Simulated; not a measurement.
A run for the program: R-B2PLYP/def2-TZVPPD on CHN (SMILES C#N). Files ending in .json are basis or fitting sets from the Basis Set Exchange.

Input:
```yaml
crystal:
  periodic: [false, false, false]
  atoms:
    - {symbol: C, position_ang: [-0.21763107, -0.26152647, 2.97426169]}
    - {symbol: N, position_ang: [-0.26656735, -0.34829634, 4.11699765]}
    - {symbol: H, position_ang: [-0.17157858, -0.18329102, 1.90091227]}
basis:
  gaussian:
    orbitals: def2-TZVPPD.json
hamiltonian:
  xc: {name: B2PLYP}
magnetization: {spin_polarized: false}
correlation: {electrons: outside_noble_gas}
scf: {lower_state_search: off}
```

It printed:

```
WARN dft: RAYON_NUM_THREADS=1 ignored (pool sized by the plan → 1); use --threads N
Functional definition: B2PLYP
these checks for a lower state are left out or cut short: stability, starts, cluster_reference, orbital_swaps, neighbouring_geometries, increment
integrals: 0.04 GiB planned
552 factors; integrals over basis functions are off by at most 1.3e-3 eV
mean field: 0.19 GiB planned
mean field evaluation 1: about -2535.6165 eV, gradient 3.5e1 eV
mean field evaluation 2: about -2535.6175 eV, gradient 3.5e1 eV
mean field evaluation 4: about -2538.1008 eV, gradient 7.5e0 eV
mean field evaluation 8: about -2538.2210 eV, gradient 3.6e-2 eV
mean field -2538.22099775 eV, -93.2779011993 hartree, gradient 4.7e-6 eV, S^2 0.000000; 0 other end points of the search recorded, 0 dependent functions left out
2 core orbitals not correlated
reference -2538.22110859 eV, -93.2779052728 hartree; 5, 5 occupied and 84, 84 virtual orbitals, 552 factors
second order -11.66384432 eV of doubles, -0.00000000 eV of singles
Total energy: -2541.37034656 eV, -93.3936376334 hartree
Checks for a lower state left out: stability, starts, cluster_reference, orbital_swaps, neighbouring_geometries, increment
```

Self-consistency was reached.

Cost: around 0.7 core-seconds (rough).
